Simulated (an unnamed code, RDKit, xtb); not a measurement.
# C3H7NS: ranking a sample of isomers

Which of a sample of isomers of C3H7NS is the most stable in the gas at 298.15 K, and what are its properties? The sample is small against all isomers, and the most stable one of this formula need not be in it.

The funnel: GFN2-xTB relaxations, single points with a density functional, relaxations at PBE0-D3(BJ)/def2-SVP, harmonic vibrations, and a last energy at a higher level. All values are calculated.

## (1) Candidates

Isomers were taken from a list of plausible structures; this is a sample, not all of them. That gives 5 candidates.

| label | SMILES | spin |
| --- | --- | --- |
| c135 | NCCC=S | singlet |
| c490 | CNC(C)=S | singlet |
| c583 | C=NCCS | singlet |
| c602 | N=CCCS | singlet |
| c608 | C/N=C/CS | singlet |

Candidates are built by distance geometry, with a force field where one applies, in up to four conformers (letters a to d).

## (2) First filter: tight binding

All 16 starts are relaxed the same way. One of them, c608a (taken from a list of plausible isomers, embedded by distance geometry and MMFF94), in full:

Contents of start.xyz:

```xyz
12
c608a
C     -1.471471    -1.150636     0.122059
C     -0.633858     0.752270     1.044922
C      0.389872     1.851720     1.216546
N     -0.455567    -0.129460     0.131540
S     -0.465094     3.400851     0.690655
H     -1.205731    -1.894440    -0.609310
H     -1.594225    -1.648862     1.059910
H     -2.475892    -0.738181    -0.155086
H     -1.491113     0.725401     1.739145
H      0.621286     1.945128     2.251252
H      1.259508     1.703518     0.658880
H     -0.580628     3.011020    -0.641421
```

Run with:

```sh
$ xtb start.xyz --gfn 2 --opt
```

Output, cut to the lines that bear on the results:

```text
* xtb version 6.7.1
[...]
          :  # basis functions                  33          :
[...]
          :  # electrons                        30          :
[...]
          :  Hamiltonian                  GFN2-xTB          :
[...]
          :  net charge                          0          :
          :  unpaired electrons                  0          :
[...]
   *** convergence criteria satisfied after 11 iterations ***
[...]
   *** GEOMETRY OPTIMIZATION CONVERGED AFTER 33 ITERATIONS ***
[...]
   *** convergence criteria satisfied after 3 iterations ***
[...]
         ::                     SUMMARY                     ::
         :::::::::::::::::::::::::::::::::::::::::::::::::::::
         :: total energy             -16.126732925778 Eh    ::
         :: gradient norm              0.000351761675 Eh/a0 ::
         :: HOMO-LUMO gap              3.372004306555 eV    ::
         ::.................................................::
         :: SCC energy               -16.320373949686 Eh    ::
         :: -> isotropic ES            0.010792568352 Eh    ::
         :: -> anisotropic ES          0.001898024657 Eh    ::
         :: -> anisotropic XC          0.017035733242 Eh    ::
         :: -> dispersion             -0.006604572545 Eh    ::
         :: repulsion energy           0.193641023908 Eh    ::
         :: add. restraining           0.000000000000 Eh    ::
         :: total charge               0.000000000000 e     ::
         :::::::::::::::::::::::::::::::::::::::::::::::::::::
[...]
        15        2.0000           -0.3770080             -10.2589 (HOMO)
        16                         -0.2530892              -6.8869 (LUMO)
[...]
     #   Z          covCN         q      C6AA      α(0)
     1   6          3.719    -0.024    21.114     6.563
     2   6          2.903     0.078    26.258     8.402
     3   6          3.803    -0.007    20.709     6.479
     4   7          1.827    -0.221    26.669     7.652
     5  16          1.945    -0.263   152.352    20.774
     6   1          0.924     0.056     2.242     2.342
     7   1          0.923     0.019     2.756     2.596
     8   1          0.924     0.057     2.236     2.338
     9   1          0.923     0.009     2.907     2.666
    10   1          0.925     0.064     2.148     2.292
    11   1          0.925     0.069     2.101     2.267
    12   1          0.923     0.163     1.307     1.788
[...]
     #   Z sym  total        # sym  WBO       # sym  WBO       # sym  WBO
 ---------------------------------------------------------------------------
     1   6      3.987 --     4      1.044     7      0.974     6      0.964
                             8      0.963
     2   6      3.975 --     4      1.903     3      1.036     9      0.938
     3   6      3.977 --     2      1.036    11      0.972     5      0.969
                            10      0.961
     4   7      3.087 --     2      1.903     1      1.044
     5  16      2.032 --     3      0.969    12      0.964
     6   1      0.995 --     1      0.964
     7   1      1.000 --     1      0.974
     8   1      0.997 --     1      0.963
     9   1      1.000 --     2      0.938
    10   1      0.996 --     3      0.961
    11   1      0.995 --     3      0.972
[...]
molecular dipole:
                 x           y           z       tot (Debye)
 q only:       -0.001      -0.467      -0.178
   full:       -0.137      -0.739       0.027       1.913
molecular quadrupole (traceless):
[...]
          | TOTAL ENERGY              -16.126732925778 Eh   |
          | GRADIENT NORM               0.000351761675 Eh/α |
          | HOMO-LUMO GAP               3.372004306555 eV   |
           -------------------------------------------------
[...]
```

## (3) The minima found

16 of the 16 relaxations converged. 16 distinct structures remain:

| label | start | SMILES after | spin | energy (kcal/mol) |
| --- | --- | --- | --- | --- |
| c490a | drawn | CNC(C)=S | singlet | 0.0 |
| c490b | drawn | CNC(C)=S | singlet | 0.4 |
| c608a | drawn | C/N=C/CS | singlet | 17.1 |
| c608b | drawn | C/N=C/CS | singlet | 18.1 |
| c583a | drawn | C=NCCS | singlet | 22.6 |
| c583b | drawn | C=NCCS | singlet | 22.9 |
| c583d | drawn | C=NCCS | singlet | 23.5 |
| c602d | drawn | N=CCCS | singlet | 23.9 |
| c602c | drawn | N=CCCS | singlet | 24.2 |
| c602b | drawn | N=CCCS | singlet | 24.4 |
| c583c | drawn | C=NCCS | singlet | 24.5 |
| c602a | drawn | N=CCCS | singlet | 25.1 |
| c135c | drawn | NCCC=S | singlet | 26.9 |
| c135b | drawn | NCCC=S | singlet | 28.2 |
| c135a | drawn | NCCC=S | singlet | 28.5 |
| c135d | drawn | NCCC=S | singlet | 28.7 |

## (4) Second filter: single points

A choice of the minima (the low ones first, few conformers of a pattern, up to a cap) and the lowest that fell apart get a single point at r2SCAN-D4/def2-SVP on the tight-binding geometry, and one at HF/STO-3G for comparison. The lowest singlets are also tried as triplets at the same geometry (label ending in t). Within 30 kcal/mol but not screened, among others: c583d, c602b, c583c, c602a, c135a, c135d. The first, c490a:

Contents of input.yaml:

```yaml
crystal:
  periodic: [false, false, false]
  atoms:
    - {symbol: C, position_ang: [0.070469, 0.336496, 0.590119]}
    - {symbol: C, position_ang: [0.696430, -1.912077, -0.246004]}
    - {symbol: C, position_ang: [0.739110, -1.383772, -1.641373]}
    - {symbol: N, position_ang: [0.411696, -1.054566, 0.743846]}
    - {symbol: S, position_ang: [0.996212, -3.489620, 0.103131]}
    - {symbol: H, position_ang: [0.808806, 0.847126, -0.030328]}
    - {symbol: H, position_ang: [-0.913502, 0.456323, 0.125856]}
    - {symbol: H, position_ang: [0.052698, 0.807966, 1.569346]}
    - {symbol: H, position_ang: [0.357901, -1.458642, 1.667696]}
    - {symbol: H, position_ang: [1.524261, -0.633860, -1.740795]}
    - {symbol: H, position_ang: [-0.211366, -0.920257, -1.905270]}
    - {symbol: H, position_ang: [0.942391, -2.199323, -2.328334]}
basis:
  gaussian:
    orbitals: def2-SVP
magnetization:
  spin_polarized: false
hamiltonian:
  xc: {name: r2SCAN}
  dispersion: d4
scf:
  lower_state_search: off
```

Run with:

```sh
$ dft run input.yaml --threads 2 --pin off --max-ram 4350MiB --events-out events.jsonl --progress --plain --runs-dir runs
```

Output, cut to the lines that bear on the results:

```text
Warning: RAYON_NUM_THREADS=2 ignored (pool sized by the plan → 2); use --threads N
Functional definition: r2SCAN
  name "r2SCAN"
[...]
1257 factors; their error is unknown
[...]
mean field -15540.21608046 eV, -571.0924074203 hartree, gradient 2.5e-6 eV, S^2 0.000000; 0 other end points of the search recorded, 0 dependent functions left out
reference -15540.21608954 eV, -571.0924077538 hartree; 24, 24 occupied and 85, 85 virtual orbitals, 1257 factors
Total energy: -15540.28098664 eV, -571.0947926782 hartree
Checks for a lower state left out: stability, starts, cluster_reference, orbital_swaps, neighbouring_geometries, increment
```

Wall time 2.8 s (2 threads of Arm Neoverse V1, shared host); peak memory 0.13 GiB.

Relative energies in kcal/mol, each column from its lowest structure that stays in one piece:

| label | SMILES | spin | GFN2-xTB | HF/STO-3G | r2SCAN-D4/def2-SVP |
| --- | --- | --- | --- | --- | --- |
| c490b | CNC(C)=S | singlet | 0.4 | 0.0 | 0.0 |
| c490a | CNC(C)=S | singlet | 0.0 | 0.6 | 2.3 |
| c602d | N=CCCS | singlet | 23.9 | 4.3 | 21.8 |
| c602c | N=CCCS | singlet | 24.2 | 4.2 | 22.6 |
| c608a | C/N=C/CS | singlet | 17.1 | 1.7 | 23.0 |
| c608b | C/N=C/CS | singlet | 18.1 | 2.5 | 24.7 |
| c135b | NCCC=S | singlet | 28.2 | 13.0 | 25.3 |
| c135c | NCCC=S | singlet | 26.9 | 13.5 | 25.3 |
| c583a | C=NCCS | singlet | 22.6 | 5.9 | 26.9 |
| c583b | C=NCCS | singlet | 22.9 | 5.7 | 28.4 |
| c490bt | CNC(C)=S | triplet | – | – | 78.1 |
| c602dt | N=CCCS | triplet | – | – | 121.8 |

## (5) Third filter: density-functional geometries

3 candidates are relaxed at PBE0-D3(BJ)/def2-SVP (chosen among the lowest in one piece, one conformer a pattern). The first, c490b:

Contents of input.yaml:

```yaml
crystal:
  periodic: [false, false, false]
  atoms:
    - {symbol: C, position_ang: [0.001824, 1.907139, 2.227089]}
    - {symbol: C, position_ang: [0.269184, 0.220751, 0.492018]}
    - {symbol: C, position_ang: [1.195530, -0.470412, -0.458040]}
    - {symbol: N, position_ang: [0.793367, 1.172854, 1.273011]}
    - {symbol: S, position_ang: [-1.323660, -0.172835, 0.574369]}
    - {symbol: H, position_ang: [-0.805160, 2.436356, 1.715488]}
    - {symbol: H, position_ang: [-0.456724, 1.218853, 2.940830]}
    - {symbol: H, position_ang: [0.632023, 2.616946, 2.754298]}
    - {symbol: H, position_ang: [1.774473, 1.392093, 1.197178]}
    - {symbol: H, position_ang: [2.211962, -0.086834, -0.390751]}
    - {symbol: H, position_ang: [1.201336, -1.538475, -0.247073]}
    - {symbol: H, position_ang: [0.830914, -0.345089, -1.475934]}
basis:
  gaussian: {orbitals: def2-SVP}
scf: {lower_state_search: "off"}
hamiltonian: {xc: {name: PBE0}, dispersion: d3bj}
relax: {f_tol: 0.003}
```

Run with:

```sh
$ dft run input.yaml --threads 2 --pin off --max-ram 4350MiB --events-out events.jsonl --progress --plain --runs-dir runs
```

Output, cut to the lines that bear on the results:

```text
Warning: RAYON_NUM_THREADS=2 ignored (pool sized by the plan → 2); use --threads N
[...]
Functional definition: PBE0
  name "PBE0"
[...]
1222 factors; integrals over basis functions are off by at most 3.2e-4 eV
[...]
mean field -15534.52674183 eV, -570.8833280819 hartree, gradient 5.2e-6 eV, S^2 0.000000; 0 other end points of the search recorded, 0 dependent functions left out
[...]
reference -15534.52676746 eV, -570.8833290239 hartree; 24, 24 occupied and 85, 85 virtual orbitals, 1222 factors
relax step   1: F+E_penalty+E_count = -15534.76147042 eV  Δ(F+E_penalty+E_count) = +0.000e0 eV  max|allowed force component| = 5.782e-1 eV/Å  Δτ_max = 0.0000 Å  (15 SCF iters, accepted)
[...]
relax step   5: F+E_penalty+E_count = -15534.79141495 eV  Δ(F+E_penalty+E_count) = -1.826e-5 eV  max|allowed force component| = 1.660e-2 eV/Å  Δτ_max = 0.0023 Å  (14 SCF iters, accepted)
[...]
Atom 3 at     0.769495     1.161073     1.269191 Å, force     0.001098     0.000627    -0.000156 eV/Å
Atom 4 at    -1.360669    -0.209036     0.547567 Å, force     0.001560     0.000374     0.000044 eV/Å
Atom 5 at    -0.810784     2.460223     1.738226 Å, force    -0.000208    -0.000369    -0.000427 eV/Å
Atom 6 at    -0.457236     1.240869     2.969419 Å, force     0.000111    -0.000337     0.000302 eV/Å
Atom 7 at     0.674421     2.621529     2.741474 Å, force     0.000002     0.000166    -0.000185 eV/Å
Atom 8 at     1.756976     1.361278     1.174193 Å, force     0.000556    -0.000362     0.000184 eV/Å
Atom 9 at     2.229325    -0.065855    -0.373863 Å, force     0.000040    -0.000158    -0.000077 eV/Å
Atom 10 at     1.221168    -1.540931    -0.247056 Å, force    -0.000006    -0.000262    -0.000091 eV/Å
Atom 11 at     0.850686    -0.338007    -1.484779 Å, force    -0.000107     0.000056    -0.000189 eV/Å
Dipole moment:     0.837326     0.398273     0.145954 e Å
Checks for a lower state left out: stability, starts, cluster_reference, orbital_swaps, neighbouring_geometries, increment
```

Wall time 15 s (2 threads of Arm Neoverse V1, shared host); peak memory 0.21 GiB.

Energy change by step (eV): 0.0000, -0.0275, -0.0298, -0.0299, -0.0299, -0.0300.

After the run. Bond lengths: C2–C3 1.504 Å, C1–N4 1.439 Å, C2–N4 1.341 Å, C2–S5 1.654 Å, C1–H6 1.102 Å, C1–H7 1.102 Å, C1–H8 1.098 Å, N4–H9 1.012 Å, C3–H10 1.102 Å, C3–H11 1.099 Å, C3–H12 1.099 Å. Some angles: C3–C2–N4 115.2°, C3–C2–S5 122.0°, N4–C2–S5 122.7°, C1–N4–C2 123.5°, C2–C3–H10 113.2°, C2–C3–H11 109.3°, C2–C3–H12 109.4°, C1–N4–H9 118.4°, C2–N4–H9 118.2°, N4–C1–H6 110.7°.

## (6) The relaxed candidates

| label | spin | r2SCAN-D4/def2-SVP (kcal/mol) | PBE0-D3(BJ)/def2-SVP, relaxed (kcal/mol) | time |
| --- | --- | --- | --- | --- |
| c490b | singlet | 0.0 | 0.0 | 15 s |
| c602d | singlet | 21.8 | 19.5 | 29 s |
| c608a | singlet | 23.0 | 21.7 | 28 s |

c490b: Bond lengths: C2–C3 1.504 Å, C1–N4 1.439 Å, C2–N4 1.341 Å, C2–S5 1.654 Å, C1–H6 1.102 Å, C1–H7 1.102 Å, C1–H8 1.098 Å, N4–H9 1.012 Å, C3–H10 1.102 Å, C3–H11 1.099 Å, C3–H12 1.099 Å. Some angles: C3–C2–N4 115.2°, C3–C2–S5 122.0°, N4–C2–S5 122.7°, C1–N4–C2 123.5°, C2–C3–H10 113.2°, C2–C3–H11 109.3°, C2–C3–H12 109.4°, C1–N4–H9 118.4°, C2–N4–H9 118.2°, N4–C1–H6 110.7°.

c602d: Bond lengths: C1–C2 1.499 Å, C2–C3 1.521 Å, C1–N4 1.266 Å, C3–S5 1.820 Å, N4–H6 1.024 Å, C1–H7 1.110 Å, C2–H8 1.101 Å, C2–H9 1.107 Å, C3–H10 1.102 Å, C3–H11 1.100 Å, S5–H12 1.351 Å. Some angles: C1–C2–C3 113.5°, C2–C1–N4 121.7°, C2–C3–S5 114.1°, C1–C2–H8 108.0°, C1–C2–H9 108.5°, C3–C2–H8 111.5°, C3–C2–H9 108.4°, C2–C1–H7 115.0°, N4–C1–H7 123.3°, C2–C3–H10 110.7°.

c608a: Bond lengths: C2–C3 1.492 Å, C1–N4 1.434 Å, C2–N4 1.264 Å, C3–S5 1.824 Å, C1–H6 1.102 Å, C1–H7 1.109 Å, C1–H8 1.102 Å, C2–H9 1.111 Å, C3–H10 1.102 Å, C3–H11 1.099 Å, S5–H12 1.351 Å. Some angles: C2–C3–S5 111.3°, C3–C2–N4 121.5°, C1–N4–C2 118.7°, C2–C3–H10 110.8°, C2–C3–H11 110.0°, S5–C3–H10 104.4°, S5–C3–H11 111.3°, C3–C2–H9 116.0°, N4–C2–H9 122.5°, N4–C1–H6 109.5°.

(Continued in part 2 of 2.)
